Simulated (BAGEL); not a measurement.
# [S2]2− ([S2]2-) at HF/STO-3G (density fitting with qzvpp-jkfit)

What is the energy change on altering one bond length of [S2]2− ([S2]2-) at HF/STO-3G (density fitting with qzvpp-jkfit)? 

The calculation is run with BAGEL 1.2.2.

### Step 1. The molecule

[S2]2−: 2 atoms, total charge -2, spin state singlet. Geometry: relaxed at GFN2-xTB.

Bond lengths: S1–S2 2.044 Å.

### Step 2. A single-point energy at HF/STO-3G (density fitting with qzvpp-jkfit)

input.json

```json
{ "bagel" : [

{
  "title" : "molecule",
  "basis" : "sto-3g",
  "df_basis" : "qzvpp-jkfit",
  "angstrom" : "true",
  "geometry" : [
    { "atom" : "S", "xyz" : [    0.701260,   -0.595700,   -0.444390 ] },
    { "atom" : "S", "xyz" : [   -0.701260,    0.595700,    0.444390 ] }
  ]
},
{ "title" : "hf", "charge" : -2 },
{ "title" : "print", "file" : "orbitals.molden", "orbitals" : "true" }

]}
```

Started as:

```bash
$ BAGEL_NUM_THREADS=1 BAGEL input.json > input.out
```

Standard output:

```text
* using 1 threads per process

  ===============================================================
  ===============================================================

  *** Geometry ***

  { "atom" : "S", "xyz" : [      1.325189,     -1.125710,     -0.839775 ] },
  { "atom" : "S", "xyz" : [     -1.325189,      1.125710,      0.839775 ] },

  Number of auxiliary basis functions:      256

  Since a DF basis is specified, we compute 2- and 3-index integrals:
    o Being stored without compression. Storage requirement is 0.001 GB

  Number of basis functions:       18
  Number of electrons      :       32

    * METHOD: MOLECULE                             0.06

  *** RHF ***

  === Nuclear Repulsion ===
    66.2885764099

      * DIIS with orbital gradients will be used.

  === RHF iteration (sto-3g) ===
      0       -785.62864503          0.00459264           0.00
      1       -785.62940037          0.00036282           0.00
      2       -785.62941295          0.00002970           0.00
      3       -785.62941315          0.00000027           0.00
      4       -785.62941315          0.00000001           0.00
    * SCF iteration converged.

    * Permanent dipole moment:
           (    0.000000,    -0.000000,    -0.000000) a.u.

    * METHOD: HF                                   0.05

    * METHOD: PRINT                                0.00

  ===============================================================
```

Wall time 0.28 s (1 thread of Arm Neoverse N1, shared host).

### Step 3. The distorted shape

hf.json

```json
{ "bagel": [

{
  "title": "molecule",
  "basis": "sto-3g",
  "df_basis": "qzvpp-jkfit",
  "angstrom": true,
  "geometry": [
    { "atom": "S", "xyz": [       0.911655,      -0.774424,      -0.577718 ] },
    { "atom": "S", "xyz": [      -0.701260,       0.595700,       0.444390 ] }
  ]
},

{
  "title": "hf",
  "charge": -2
},

{
  "title": "print",
  "file": "orbitals.molden",
  "orbitals": true
}

]}
```

Started as:

```bash
$ BAGEL_NUM_THREADS=1 BAGEL hf.json > hf.out
```

Standard output:

```text
* using 1 threads per process

  ===============================================================
  ===============================================================

  *** Geometry ***

  { "atom" : "S", "xyz" : [      1.722778,     -1.463449,     -1.091729 ] },
  { "atom" : "S", "xyz" : [     -1.325189,      1.125710,      0.839775 ] },

  Number of auxiliary basis functions:      256

  Since a DF basis is specified, we compute 2- and 3-index integrals:
    o Being stored without compression. Storage requirement is 0.001 GB

  Number of basis functions:       18
  Number of electrons      :       32

    * METHOD: MOLECULE                             0.06

  *** RHF ***

  === Nuclear Repulsion ===
    57.6416366954

      * DIIS with orbital gradients will be used.

  === RHF iteration (sto-3g) ===
      0       -785.61456577          0.00550339           0.00
      1       -785.61708606          0.00072834           0.00
      2       -785.61717278          0.00006769           0.00
      3       -785.61717361          0.00000003           0.00
      4       -785.61717361          0.00000000           0.00
    * SCF iteration converged.

    * Permanent dipole moment:
           (   -0.000000,     0.000000,     0.000000) a.u.

    * METHOD: HF                                   0.05

    * METHOD: PRINT                                0.00

  ===============================================================
```

It took 0.28 s on 1 thread of Arm Neoverse N1, shared host.

### Step 4. Summary of results

At HF/STO-3G (density fitting with qzvpp-jkfit):

```
                                                              quantity          value
                                             first shape: total energy  -785.62941 Eh
                                              first shape: HOMO energy       13.86 eV
                                              first shape: LUMO energy       30.56 eV
    first shape: HOMO–LUMO gap (to an unbound level, set by the basis)       16.70 eV
                                         distorted shape: total energy  -785.61717 Eh
                                          distorted shape: HOMO energy       12.60 eV
                                          distorted shape: LUMO energy       26.23 eV
distorted shape: HOMO–LUMO gap (to an unbound level, set by the basis)       13.63 eV
     energy change with the S1–S2 bond stretched from 2.044 to 2.350 Å       0.333 eV
```

What this shows: With the S1–S2 bond stretched from 2.044 to 2.350 Å the energy rises by 0.33 eV (32.1 kJ/mol). The first shape isn't relaxed at this level, so the change isn't measured from a minimum. The minimal basis adds a large error of its own. The HOMO (first shape) lies at positive energy, 13.86 eV: the electron is unbound at this level or held by a compact basis; values depend on the basis. The HOMO (distorted shape) lies at positive energy, 12.60 eV: the electron is unbound at this level or held by a compact basis; values depend on the basis.
